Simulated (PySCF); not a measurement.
Ethyl vinyl ether, C₄H₈O.
Atom-mapped SMILES: `[CH2:1]=[CH:2][O:3][CH2:4][CH3:5]`

Cartesian coordinates in Å at the PBE0-D3(BJ)/def2-SVP level; atoms count from 1:
```xyz
13
C4H8O angstrom
C      2.1956    0.0099   -0.4129
C      1.4402    0.7053    0.4458
O      0.1145    0.6344    0.6312
C     -0.6121   -0.2740   -0.1637
C     -2.0689   -0.1799    0.2147
H      1.7943   -0.7364   -1.0998
H      3.2702    0.1930   -0.4337
H      1.8783    1.4473    1.1209
H     -0.4614   -0.0334   -1.2333
H     -0.2246   -1.2984   -0.0048
H     -2.6664   -0.8819   -0.3849
H     -2.2098   -0.4232    1.2780
H     -2.4500    0.8373    0.0424
```

A calculation gives these core lines: C 1s: 289.83 (area 1), 290.93 (area 1), 292.01 (area 1), 292.38 (area 1) eV; O 1s: 538.93 eV.

Computed with PySCF, delta-SCF UKS SCAN, pcX-2 on the ionised atom, pcseg-1 elsewhere, spin-free X2C. Geometry: PBE0-D3(BJ)/def2-SVP, one conformer, isolated molecule.

Q: Assign the C 1s lines to atoms.

A: 289.83 eV: C1 (terminal =CH2 carbon); 290.93 eV: C5 (methyl carbon); 292.01 eV: C2 (vinylic carbon bearing oxygen); 292.38 eV: C4 (sp3 carbon bound to oxygen). The listed C 1s values span 2.55 eV, from C1 (bonded to C (double bond) and 2 H) to C4 (bonded to O, C and 2 H). The widest gap between neighbouring values is 1.10 eV, between 289.83 and 290.93 eV. Summing the Pauling electronegativity differences to the bonded atoms, each weighted by its formal bond order, gives -0.70 for the lowest site and +0.19 for the highest; the largest sum, +0.54, belongs to C2, 0.37 eV below the top. The smallest sum, -1.05, belongs to C5, 1.10 eV above the lowest.

Bonded neighbours of each site: C1: C (double bond) and 2 H; C2: O, C (double bond) and H; O3: 2 C; C4: O, C and 2 H; C5: C and 3 H.

Q: What is the C 1s shift of C5 against C2?

A: 290.93 − 292.01 = -1.08 eV, or -104 kJ/mol.

Run time: the PySCF run behind this (13 atoms in its input) needed 28 s of wall time on one thread (processor not recorded).
